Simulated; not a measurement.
Input for the program: R-revPBE/def2-TZVPPD on CHN (SMILES C#N). Files ending in .json are basis or fitting sets from the Basis Set Exchange.

Input:
```yaml
crystal:
  periodic: [false, false, false]
  atoms:
    - {symbol: C, position_ang: [-0.15601096, -0.11744295, 3.16396763]}
    - {symbol: N, position_ang: [-0.09994427, -0.16829263, 4.30914887]}
    - {symbol: H, position_ang: [-0.20946590, -0.06909906, 2.08000675]}
basis:
  gaussian:
    orbitals: def2-TZVPPD.json
hamiltonian:
  xc: {name: revPBE}
scf: {lower_state_search: off}
```

**Question.** What total energy does the run end on?

**Answer.** -93.4395 hartree.
